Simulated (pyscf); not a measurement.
**Four-centre exchange: AlH [singlet] + H₂ → AlH [singlet] + H₂**

Gas phase, singlet surface, charge 0. Bonds broken: Al1–H2, H3–H4. Bonds formed: Al1–H3, H2–H4. PySCF, gas phase, ωB97X-D3(BJ)/def2-SVP geometries.

Transition state (Å):

```xyz
4

Al    -0.0282    -0.5365     0.4048
H     -1.6187     0.2670     0.7075
H     -1.2623    -1.0727    -0.8011
H     -1.7473    -0.3738    -0.1450
```

One imaginary mode, 1340i cm⁻¹; descent along it reached the two sides named.

| bond | change | reactant side (Å) | saddle | product side |
|---|---|---|---|---|
| Al1–H2 | breaks | 1.659 | 1.808 | 2.561 |
| H3–H4 | breaks | 0.767 | 1.074 | 2.338 |
| Al1–H3 | forms | 2.561 | 1.807 | 1.659 |
| H2–H4 | forms | 2.338 | 1.074 | 0.767 |

Electronic energies relative to the separated reactants (eV):

```
level                   barrier  reaction energy  reverse barrier
----------------------  -------  ---------------  ---------------
ωB97X-D3(BJ)/def2-TZVP     0.50             0.00             0.50
PBE/def2-TZVP              0.20             0.00             0.20
r²SCAN/def2-TZVP           0.23             0.00             0.23
B3LYP-D3(BJ)/def2-TZVP     0.45             0.00             0.45
PBE0-D3(BJ)/def2-TZVP      0.29             0.00             0.29
M06-2X/def2-TZVP           0.52             0.00             0.52
ωB97M-D3(BJ)/def2-TZVP     0.49             0.00             0.49
HF/def2-TZVP               1.10             0.00             1.10
```

With ωB97M-D3(BJ)/def2-TZVP energies and thermal terms (ideal gas, 1 atm, RRHO with modes under 100 cm⁻¹ raised to 100, one conformer, R ln 2 for chiral ones without a mode under 150 cm⁻¹), in eV:

```json
[
 {"T (K)": "298", "ΔH‡": "0.50", "ΔG‡": "0.82", "ΔH": "0.00", "ΔG": "0.00"},
 {"T (K)": "600", "ΔH‡": "0.45", "ΔG‡": "1.17", "ΔH": "0.00", "ΔG": "0.00"},
 {"T (K)": "900", "ΔH‡": "0.42", "ΔG‡": "1.53", "ΔH": "0.00", "ΔG": "0.00"},
 {"T (K)": "1200", "ΔH‡": "0.42", "ΔG‡": "1.91", "ΔH": "0.00", "ΔG": "0.00"}
]
```

At the saddle there is also a short Al–H contact that neither side keeps. This is the saddle that the search found; another between the same sides may lie lower.
